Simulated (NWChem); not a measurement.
# acetone (C₃H₆O); SMILES CC(C)=O

Program: NWChem. The geometry was optimised at PBE-D3(BJ)/def2-SVP. Level: M05-2X/def2-SVP with SMD (1 M gas to 1 M solution), gas-phase geometry.

| solvent | dielectric constant | solvation free energy (kcal/mol) | cavity-dispersion-structure term (kcal/mol) | dipole in solution (D) |
|---|---|---|---|---|
| water | 78.4 | -4.3 | 3.6 | 4.27 |
| 1-propanol | 20.5 | -6.0 | 1.1 | 4.13 |
| ethyl acetate | 5.99 | -5.6 | -1.7 | 3.65 |
| anisole | 4.22 | -5.0 | -1.6 | 3.59 |
| 2-propanol | 19.3 | -6.1 | 0.6 | 4.07 |
| ethylene glycol | 40.2 | -3.7 | 4.1 | 4.25 |
